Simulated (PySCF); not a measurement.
Isomers of C8H6. Computed with PySCF 2.14.0, PBE0-D3(BJ)/def2-SVP geometry optimisation, gas phase. One conformer each; no zero-point energy, no entropy. No frequencies were run at this level. Point groups hold within 0.08 Å.

Question: Order them by energy at this level, lowest first, and give relative energies in kcal/mol.
A. `C#CC#CCC#CC`
B. `C1=CC(=C2C=C2)C=C1`
C. `C#CC=C1C=CC=C1`
D. `C#Cc1ccccc1` (phenylacetylene)

Answer: D (0.0), C (34.9), B (43.9), A (89.3).

As drawn, the lowest has an aromatic ring, which the highest lacks.

```csv
SMILES,E (Eh),E rel (kcal/mol),dipole (D),point group,"A, B, C (MHz)"
C#Cc1ccccc1,-307.81236,0.0,0.65,C2v,"5681, 1527, 1203"
C#CC=C1C=CC=C1,-307.75670,34.9,0.54,Cs,"6592, 1292, 1080"
C1=CC(=C2C=C2)C=C1,-307.74244,43.9,4.71,C2v,"6769, 1426, 1178"
C#CC#CCC#CC,-307.67006,89.3,1.26,–,"5749, 691.3, 621.9"
```

Time and hardware: 4 timed runs behind this (PBE0-D3(BJ)/def2-SVP geometry optimisation; inputs of 14 atoms) took 24 to 51 s of wall time each, on one thread of Arm Neoverse V2 or Intel Xeon Platinum 8488C (where recorded). Some hosts were shared with other jobs.
